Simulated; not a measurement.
Molecular dynamics of H₇OSi₂

The input (input.yaml):

```yaml
crystal:
  periodic: [false, false, false]
  atoms:
    - { symbol: Si, position_ang: [0.023335, 0.016765, 0.075575] }
    - { symbol: H, position_ang: [-0.058246, 0.582943, 1.716786] }
    - { symbol: H, position_ang: [1.442237, -0.202874, -0.263682] }
    - { symbol: H, position_ang: [-0.539929, 1.064485, -0.796245] }
    - { symbol: O, position_ang: [-0.817475, -1.368522, -0.110393] }
    - { symbol: Si, position_ang: [-1.681393, -2.662911, 0.390275] }
    - { symbol: H, position_ang: [-0.963439, -3.369791, 1.466704] }
    - { symbol: H, position_ang: [-2.995311, -2.230592, 0.899417] }
    - { symbol: H, position_ang: [-1.875881, -3.57629, -0.746615] }
    - { symbol: H, position_ang: [-0.095298, 0.911486, 2.642977] }
magnetization:
  spin_polarized: true
  initial_magnetization: 1
basis:
  gaussian: { orbitals: "6-31G*" }
hamiltonian:
  xc: hf
md:
  timestep: 0.5
  n_steps: 200
  ensemble: nve
  temperature: 100.0
  initial_velocities: maxwell_boltzmann
  seed: 9774
```

Launched with:

```bash
$ dft run input.yaml --threads 1 --pin off --max-ram 2048MiB --backend cpu --events-out ev --progress --plain --runs-dir out
```

It starts at the highest image of a converged band. Of that band: A vibrational analysis at the climbing image gives one clearly imaginary mode, 1997i cm⁻¹, and a faint second one (33i cm⁻¹) that may be numerical noise or a soft torsion: probably a first-order saddle point.

Output, in part (one step line in 3, the closing report, with atoms numbered from 0):

```
md step     0: t =     0.00 fs  T =   100.0 K  F+E_penalty+E_count = -17870.50295422 eV  E_kin = 0.103408 eV  conserved = -17870.39954622 eV  (35 SCF iters)
md step     3: t =     1.50 fs  T =    87.8 K  F+E_penalty+E_count = -17870.49018124 eV  E_kin = 0.090797 eV  conserved = -17870.39938399 eV  (27 SCF iters)
md step     6: t =     3.00 fs  T =    74.4 K  F+E_penalty+E_count = -17870.47597557 eV  E_kin = 0.076908 eV  conserved = -17870.39906753 eV  (28 SCF iters)
md step     9: t =     4.50 fs  T =    99.4 K  F+E_penalty+E_count = -17870.50172304 eV  E_kin = 0.102773 eV  conserved = -17870.39894992 eV  (27 SCF iters)
md step    12: t =     6.00 fs  T =   181.5 K  F+E_penalty+E_count = -17870.58678999 eV  E_kin = 0.187733 eV  conserved = -17870.39905708 eV  (27 SCF iters)
md step    15: t =     7.50 fs  T =   307.7 K  F+E_penalty+E_count = -17870.71816366 eV  E_kin = 0.318195 eV  conserved = -17870.39996860 eV  (33 SCF iters)
md step    18: t =     9.00 fs  T =   379.8 K  F+E_penalty+E_count = -17870.79413632 eV  E_kin = 0.392721 eV  conserved = -17870.40141513 eV  (32 SCF iters)
md step    21: t =    10.50 fs  T =   301.5 K  F+E_penalty+E_count = -17870.71119836 eV  E_kin = 0.311786 eV  conserved = -17870.39941264 eV  (27 SCF iters)
md step    24: t =    12.00 fs  T =   329.0 K  F+E_penalty+E_count = -17870.73835516 eV  E_kin = 0.340248 eV  conserved = -17870.39810680 eV  (38 SCF iters)
md step    27: t =    13.50 fs  T =   578.7 K  F+E_penalty+E_count = -17870.99993982 eV  E_kin = 0.598386 eV  conserved = -17870.40155369 eV  (27 SCF iters)
md step    30: t =    15.00 fs  T =   684.4 K  F+E_penalty+E_count = -17871.10915876 eV  E_kin = 0.707746 eV  conserved = -17870.40141295 eV  (26 SCF iters)
md step    33: t =    16.50 fs  T =   597.3 K  F+E_penalty+E_count = -17871.01726011 eV  E_kin = 0.617670 eV  conserved = -17870.39958986 eV  (27 SCF iters)
md step    36: t =    18.00 fs  T =   519.3 K  F+E_penalty+E_count = -17870.93572341 eV  E_kin = 0.536953 eV  conserved = -17870.39877068 eV  (28 SCF iters)
md step    39: t =    19.50 fs  T =   560.2 K  F+E_penalty+E_count = -17870.97830147 eV  E_kin = 0.579262 eV  conserved = -17870.39903901 eV  (29 SCF iters)
md step    42: t =    21.00 fs  T =   687.1 K  F+E_penalty+E_count = -17871.11054553 eV  E_kin = 0.710549 eV  conserved = -17870.39999623 eV  (28 SCF iters)
md step    45: t =    22.50 fs  T =   774.1 K  F+E_penalty+E_count = -17871.20176436 eV  E_kin = 0.800513 eV  conserved = -17870.40125111 eV  (26 SCF iters)
md step    48: t =    24.00 fs  T =   690.4 K  F+E_penalty+E_count = -17871.11454754 eV  E_kin = 0.713900 eV  conserved = -17870.40064710 eV  (27 SCF iters)
md step    51: t =    25.50 fs  T =   559.4 K  F+E_penalty+E_count = -17870.97631661 eV  E_kin = 0.578432 eV  conserved = -17870.39788477 eV  (25 SCF iters)
md step    54: t =    27.00 fs  T =   665.6 K  F+E_penalty+E_count = -17871.08818762 eV  E_kin = 0.688283 eV  conserved = -17870.39990475 eV  (24 SCF iters)
md step    57: t =    28.50 fs  T =   806.0 K  F+E_penalty+E_count = -17871.23507234 eV  E_kin = 0.833425 eV  conserved = -17870.40164690 eV  (25 SCF iters)
md step    60: t =    30.00 fs  T =   748.5 K  F+E_penalty+E_count = -17871.17419279 eV  E_kin = 0.773962 eV  conserved = -17870.40023032 eV  (25 SCF iters)
md step    63: t =    31.50 fs  T =   619.9 K  F+E_penalty+E_count = -17871.04004410 eV  E_kin = 0.641065 eV  conserved = -17870.39897948 eV  (27 SCF iters)
md step    66: t =    33.00 fs  T =   576.4 K  F+E_penalty+E_count = -17870.99486533 eV  E_kin = 0.596047 eV  conserved = -17870.39881785 eV  (26 SCF iters)
md step    69: t =    34.50 fs  T =   645.3 K  F+E_penalty+E_count = -17871.06666990 eV  E_kin = 0.667327 eV  conserved = -17870.39934276 eV  (27 SCF iters)
md step    72: t =    36.00 fs  T =   755.1 K  F+E_penalty+E_count = -17871.18129710 eV  E_kin = 0.780866 eV  conserved = -17870.40043077 eV  (26 SCF iters)
md step    75: t =    37.50 fs  T =   769.4 K  F+E_penalty+E_count = -17871.19693548 eV  E_kin = 0.795587 eV  conserved = -17870.40134840 eV  (25 SCF iters)
md step    78: t =    39.00 fs  T =   626.2 K  F+E_penalty+E_count = -17871.04686647 eV  E_kin = 0.647551 eV  conserved = -17870.39931565 eV  (26 SCF iters)
md step    81: t =    40.50 fs  T =   581.9 K  F+E_penalty+E_count = -17870.99987791 eV  E_kin = 0.601730 eV  conserved = -17870.39814823 eV  (24 SCF iters)
md step    84: t =    42.00 fs  T =   745.7 K  F+E_penalty+E_count = -17871.17226189 eV  E_kin = 0.771072 eV  conserved = -17870.40118983 eV  (25 SCF iters)
md step    87: t =    43.50 fs  T =   795.4 K  F+E_penalty+E_count = -17871.22360563 eV  E_kin = 0.822475 eV  conserved = -17870.40113098 eV  (25 SCF iters)
md step    90: t =    45.00 fs  T =   681.7 K  F+E_penalty+E_count = -17871.10448002 eV  E_kin = 0.704968 eV  conserved = -17870.39951198 eV  (26 SCF iters)
md step    93: t =    46.50 fs  T =   581.9 K  F+E_penalty+E_count = -17871.00055851 eV  E_kin = 0.601740 eV  conserved = -17870.39881870 eV  (25 SCF iters)
md step    96: t =    48.00 fs  T =   591.3 K  F+E_penalty+E_count = -17871.01046197 eV  E_kin = 0.611485 eV  conserved = -17870.39897688 eV  (27 SCF iters)
md step    99: t =    49.50 fs  T =   691.3 K  F+E_penalty+E_count = -17871.11453222 eV  E_kin = 0.714817 eV  conserved = -17870.39971507 eV  (26 SCF iters)
md step   102: t =    51.00 fs  T =   780.9 K  F+E_penalty+E_count = -17871.20849330 eV  E_kin = 0.807488 eV  conserved = -17870.40100565 eV  (26 SCF iters)
md step   105: t =    52.50 fs  T =   720.9 K  F+E_penalty+E_count = -17871.14634448 eV  E_kin = 0.745423 eV  conserved = -17870.40092099 eV  (26 SCF iters)
md step   108: t =    54.00 fs  T =   578.6 K  F+E_penalty+E_count = -17870.99645802 eV  E_kin = 0.598352 eV  conserved = -17870.39810631 eV  (25 SCF iters)
md step   111: t =    55.50 fs  T =   650.5 K  F+E_penalty+E_count = -17871.07218738 eV  E_kin = 0.672648 eV  conserved = -17870.39953978 eV  (26 SCF iters)
md step   114: t =    57.00 fs  T =   794.2 K  F+E_penalty+E_count = -17871.22282402 eV  E_kin = 0.821238 eV  conserved = -17870.40158619 eV  (25 SCF iters)
md step   117: t =    58.50 fs  T =   754.3 K  F+E_penalty+E_count = -17871.18033105 eV  E_kin = 0.780005 eV  conserved = -17870.40032615 eV  (25 SCF iters)
md step   120: t =    60.00 fs  T =   631.7 K  F+E_penalty+E_count = -17871.05230221 eV  E_kin = 0.653183 eV  conserved = -17870.39911961 eV  (25 SCF iters)
md step   123: t =    61.50 fs  T =   575.0 K  F+E_penalty+E_count = -17870.99344440 eV  E_kin = 0.594577 eV  conserved = -17870.39886775 eV  (26 SCF iters)
md step   126: t =    63.00 fs  T =   623.6 K  F+E_penalty+E_count = -17871.04405887 eV  E_kin = 0.644873 eV  conserved = -17870.39918636 eV  (26 SCF iters)
md step   129: t =    64.50 fs  T =   732.0 K  F+E_penalty+E_count = -17871.15708791 eV  E_kin = 0.756927 eV  conserved = -17870.40016107 eV  (26 SCF iters)
md step   132: t =    66.00 fs  T =   775.4 K  F+E_penalty+E_count = -17871.20315193 eV  E_kin = 0.801785 eV  conserved = -17870.40136701 eV  (26 SCF iters)
md step   135: t =    67.50 fs  T =   650.5 K  F+E_penalty+E_count = -17871.07258047 eV  E_kin = 0.672680 eV  conserved = -17870.39990048 eV  (25 SCF iters)
md step   138: t =    69.00 fs  T =   564.4 K  F+E_penalty+E_count = -17870.98162620 eV  E_kin = 0.583672 eV  conserved = -17870.39795418 eV  (24 SCF iters)
md step   141: t =    70.50 fs  T =   706.8 K  F+E_penalty+E_count = -17871.13165208 eV  E_kin = 0.730872 eV  conserved = -17870.40078037 eV  (36 SCF iters)
md step   144: t =    72.00 fs  T =   788.6 K  F+E_penalty+E_count = -17871.21668151 eV  E_kin = 0.815446 eV  conserved = -17870.40123591 eV  (26 SCF iters)
md step   147: t =    73.50 fs  T =   702.4 K  F+E_penalty+E_count = -17871.12605920 eV  E_kin = 0.726292 eV  conserved = -17870.39976692 eV  (25 SCF iters)
md step   150: t =    75.00 fs  T =   598.8 K  F+E_penalty+E_count = -17871.01823863 eV  E_kin = 0.619253 eV  conserved = -17870.39898606 eV  (25 SCF iters)
md step   153: t =    76.50 fs  T =   583.3 K  F+E_penalty+E_count = -17871.00207682 eV  E_kin = 0.603173 eV  conserved = -17870.39890353 eV  (26 SCF iters)
md step   156: t =    78.00 fs  T =   668.1 K  F+E_penalty+E_count = -17871.09024553 eV  E_kin = 0.690828 eV  conserved = -17870.39941754 eV  (26 SCF iters)
md step   159: t =    79.50 fs  T =   779.8 K  F+E_penalty+E_count = -17871.20713312 eV  E_kin = 0.806393 eV  conserved = -17870.40074046 eV  (26 SCF iters)
md step   162: t =    81.00 fs  T =   765.9 K  F+E_penalty+E_count = -17871.19330102 eV  E_kin = 0.791957 eV  conserved = -17870.40134414 eV  (25 SCF iters)
md step   165: t =    82.50 fs  T =   612.0 K  F+E_penalty+E_count = -17871.03154580 eV  E_kin = 0.632895 eV  conserved = -17870.39865063 eV  (25 SCF iters)
md step   168: t =    84.00 fs  T =   617.8 K  F+E_penalty+E_count = -17871.03777798 eV  E_kin = 0.638902 eV  conserved = -17870.39887553 eV  (24 SCF iters)
md step   171: t =    85.50 fs  T =   762.6 K  F+E_penalty+E_count = -17871.18997343 eV  E_kin = 0.788600 eV  conserved = -17870.40137372 eV  (26 SCF iters)
md step   174: t =    87.00 fs  T =   760.1 K  F+E_penalty+E_count = -17871.18659857 eV  E_kin = 0.786009 eV  conserved = -17870.40058940 eV  (25 SCF iters)
md step   177: t =    88.50 fs  T =   647.4 K  F+E_penalty+E_count = -17871.06886359 eV  E_kin = 0.669510 eV  conserved = -17870.39935350 eV  (26 SCF iters)
md step   180: t =    90.00 fs  T =   570.7 K  F+E_penalty+E_count = -17870.98897984 eV  E_kin = 0.590102 eV  conserved = -17870.39887803 eV  (25 SCF iters)
md step   183: t =    91.50 fs  T =   596.9 K  F+E_penalty+E_count = -17871.01622738 eV  E_kin = 0.617243 eV  conserved = -17870.39898476 eV  (25 SCF iters)
md step   186: t =    93.00 fs  T =   708.6 K  F+E_penalty+E_count = -17871.13264422 eV  E_kin = 0.732771 eV  conserved = -17870.39987357 eV  (25 SCF iters)
md step   189: t =    94.50 fs  T =   789.1 K  F+E_penalty+E_count = -17871.21734703 eV  E_kin = 0.816035 eV  conserved = -17870.40131237 eV  (24 SCF iters)
md step   192: t =    96.00 fs  T =   697.7 K  F+E_penalty+E_count = -17871.12189949 eV  E_kin = 0.721445 eV  conserved = -17870.40045496 eV  (25 SCF iters)
md step   195: t =    97.50 fs  T =   580.8 K  F+E_penalty+E_count = -17870.99852654 eV  E_kin = 0.600590 eV  conserved = -17870.39793625 eV  (25 SCF iters)
md step   198: t =    99.00 fs  T =   691.3 K  F+E_penalty+E_count = -17871.11514333 eV  E_kin = 0.714870 eV  conserved = -17870.40027310 eV  (25 SCF iters)
md step   200: t =   100.00 fs  T =   781.6 K  F+E_penalty+E_count = -17871.20962034 eV  E_kin = 0.808216 eV  conserved = -17870.40140456 eV  (36 SCF iters)
Total energy: -17871.20962034 eV, -656.7548400065 hartree
Atom 0 at     0.004456    -0.029998    -0.170700 Å, force     0.096022    -0.522220    -0.948533 eV/Å
Atom 1 at    -0.451782     0.671015     0.996819 Å, force    -0.225021     0.615138     0.624342 eV/Å
Atom 2 at     1.437184    -0.335586    -0.016224 Å, force     0.064359     0.163327    -0.081234 eV/Å
Atom 3 at    -0.254207     0.749644    -1.417071 Å, force     0.180862    -0.091109     0.416743 eV/Å
Atom 4 at    -0.813557    -1.438343    -0.285375 Å, force     0.029752     0.076788    -0.154339 eV/Å
Atom 5 at    -1.662957    -2.620914     0.439493 Å, force     0.236679     0.356774     0.218686 eV/Å
Atom 6 at    -0.914814    -3.101212     1.608328 Å, force    -0.016885    -0.125200     0.165621 eV/Å
Atom 7 at    -2.965461    -2.111792     0.855932 Å, force    -0.302444     0.090631     0.191382 eV/Å
Atom 8 at    -1.869427    -3.698252    -0.493419 Å, force    -0.063324    -0.564128    -0.432668 eV/Å
Atom 9 at    -0.117191     2.246541    11.652735 Å, force     0.000000     0.000000     0.000000 eV/Å
Dipole moment:     0.002612     0.052799     0.091853 e Å
```

All steps were run. The conserved energy stayed within 0.25 meV per atom of its start (net change -0.19 meV per atom), so the integration is sound. The kinetic energy rose, since the run started high on the potential surface and went downhill. It ends in pieces (H + H6OSi2), so much of that is their flight and rotation, not heat. A run of 0.1 ps of so small a system gives no equilibrium averages.

Between its relaxed ends the band would form H2–H10 and break Si1–H2. These pairs go: H2–H10 0.98 → 10.78 Å, Si1–H2 1.74 → 1.44 Å. In the last frame they stand as before the step (other bonds may differ from the relaxed reactants and products). It ends as H + H6OSi2. Pairs count as bonded within 1.25 times the sum of covalent radii (0.12 Å more for H–H).

Last frame:

```xyz
10
Properties=species:S:1:pos:R:3
Si 0.004 -0.030 -0.171
H -0.452 0.671 0.997
H 1.437 -0.336 -0.016
H -0.254 0.750 -1.417
O -0.814 -1.438 -0.285
Si -1.663 -2.621 0.440
H -0.915 -3.101 1.608
H -2.966 -2.112 0.856
H -1.869 -3.698 -0.493
H -0.117 2.247 11.653
```

Run time: 3.2 min on 1 thread of Arm Neoverse V2 (shared host), peak memory 0.14 GiB.
